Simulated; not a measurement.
The cluster C₆H₁₁. Total charge 0; doublet. Geometry PBE0-D4/def2-SVP; atoms count from 1.

Cartesian coordinates in Å:
```
C 0.9224 0.2868 -0.9839
C -0.5859 0.4154 -1.1695
C 0.3351 -1.0012 1.0696
C -0.5238 0.1720 1.3867
C -1.3126 0.6791 0.1603
C 1.2368 -0.9323 -0.1160
H 0.4207 -1.8378 1.7685
H 1.4315 0.2041 -1.9570
H -0.8252 1.2073 -1.8967
H -1.2081 -0.0499 2.2197
H -1.5031 1.7581 0.2810
H 1.1311 -1.8534 -0.7238
H -0.9542 -0.5263 -1.6130
H 0.1184 1.0019 1.7533
H 1.3169 1.2021 -0.5079
H -2.3024 0.1964 0.1353
H 2.3023 -0.9223 0.1935
```

Another isomer (doublet) lies 0.18 eV lower at PBE0-D4/def2-TZVP; other spin states weren't run for this one.

Problem. Estimate the Mulliken populations from the PBE0/def2-TZVP orbitals of the program.

Solution. 
```json
{"atom": "C1", "charge (e)": "-0.18", "spin (α − β)": "0.00"}
{"atom": "C2", "charge (e)": "-0.19", "spin (α − β)": "0.00"}
{"atom": "C3", "charge (e)": "-0.23", "spin (α − β)": "1.02"}
{"atom": "C4", "charge (e)": "-0.16", "spin (α − β)": "-0.08"}
{"atom": "C5", "charge (e)": "-0.21", "spin (α − β)": "0.01"}
{"atom": "C6", "charge (e)": "-0.17", "spin (α − β)": "-0.09"}
{"atom": "H7", "charge (e)": "0.12", "spin (α − β)": "-0.05"}
{"atom": "H8", "charge (e)": "0.11", "spin (α − β)": "0.00"}
{"atom": "H9", "charge (e)": "0.11", "spin (α − β)": "0.00"}
{"atom": "H10", "charge (e)": "0.11", "spin (α − β)": "0.00"}
{"atom": "H11", "charge (e)": "0.10", "spin (α − β)": "0.01"}
{"atom": "H12", "charge (e)": "0.10", "spin (α − β)": "0.04"}
{"atom": "H13", "charge (e)": "0.09", "spin (α − β)": "0.00"}
{"atom": "H14", "charge (e)": "0.10", "spin (α − β)": "0.07"}
{"atom": "H15", "charge (e)": "0.09", "spin (α − β)": "0.00"}
{"atom": "H16", "charge (e)": "0.10", "spin (α − β)": "0.00"}
{"atom": "H17", "charge (e)": "0.11", "spin (α − β)": "0.05"}
```
Mulliken values and Mayer orders depend strongly on the basis.

Problem. Where does the spin sit?

Solution. Summed by element: C 0.88, H 0.12, of 1 unpaired in all. Largest on single atoms: C3 1.02, C6 -0.09, C4 -0.08.

Problem. And the Mayer bond orders between bonded heavy atoms (over 0.3)?

Solution. C1–C2 1.03 (1.53 Å); C1–C6 1.05 (1.53 Å); C2–C5 1.03 (1.54 Å); C3–C4 1.06 (1.49 Å); C3–C6 1.04 (1.49 Å); C4–C5 1.02 (1.54 Å).
